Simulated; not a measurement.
Born–Oppenheimer molecular dynamics of H$_{4}$OSi (6 atoms, charge 0, multiplicity 1). It starts at the highest image of a converged band. Of that band: Neighbouring images differ by up to 2.4 eV, so the band resolves the path poorly. A vibrational analysis at the climbing image gives one clearly imaginary mode, 1749i cm⁻¹: a first-order saddle point.

The calculation used an electronic-structure code, RKS BHLYP/6-31G*.

* ensemble: NVE (velocity Verlet)
* time step: 0.5 fs
* steps asked: 200
* starting velocities drawn for: 300 K
* seed: 3738

First frame:

```xyz
6
Properties=species:S:1:pos:R:3
Si 0.156 0.045 -0.330
O 0.693 0.183 1.481
H 0.558 -0.627 1.986
H 1.524 -0.021 0.538
H -0.708 1.232 -0.536
H -0.802 -1.093 -0.321
```

Q: What does the run give?

A: The run went to its last step.

| Property | Result |
| --- | --- |
| steps done | 200 |
| time covered | 100 fs |
| mean temperature over the second half | 1087 K |
| spread of the potential energy over the second half | 18.0 meV per atom |
| mean potential energy of the second half above the start | -68.1 meV per atom |

The conserved energy stayed within 1.1 meV per atom of its start (net change -0.49 meV per atom), so the integration is sound. The kinetic energy rose, since the run started high on the potential surface and went downhill. It ends in pieces (H2O + H2Si), so much of that is their flight and rotation, not heat. A run of 0.1 ps of so small a system gives no equilibrium averages. The orbitals stay closed-shell, which can raise the energy where a bond breaks towards radicals; this wasn't checked here.

Q: What happens to the structure?

A: Between its relaxed ends the band would form O2–H4 and break Si1–H4. These pairs go: O2–H4 1.27 → 1.02 Å, Si1–H4 1.62 → 3.60 Å. In the last frame they stand as after the step (other bonds may differ from the relaxed reactants and products). Also parted: Si1–O2 1.89 → 3.54 Å. It ends as H2O + H2Si. Pairs count as bonded within 1.25 times the sum of covalent radii (0.12 Å more for H–H). Another seed would give other details.

Q: How do temperature and energy run in time?

A: 
```
time (fs)  T (K)  potential energy less start (eV)  conserved less start (meV/atom)
        0    300                             0.000                             0.00
        5    450                            -0.076                             0.16
       10   1379                            -0.557                             0.15
       15   1910                            -0.832                             0.12
       20   2357                            -1.068                            -0.80
       25   2060                            -0.914                            -0.62
       30   1902                            -0.831                            -0.37
       35   1659                            -0.707                            -0.69
       40   1046                            -0.385                             0.21
       45   1247                            -0.486                             0.57
       50   1153                            -0.440                             0.22
       55   1509                            -0.629                            -0.63
       60   1442                            -0.594                            -0.57
       65   1307                            -0.523                            -0.40
       70   1129                            -0.430                            -0.27
       75    965                            -0.343                             0.10
       80    896                            -0.309                            -0.09
       85    771                            -0.243                             0.06
       90   1035                            -0.382                            -0.27
       95    928                            -0.327                            -0.38
      100    933                            -0.330                            -0.49
```

Run time: 2.9 min on 1 thread of Arm Neoverse V2, with other jobs on the host, peak memory 0.082 GiB.
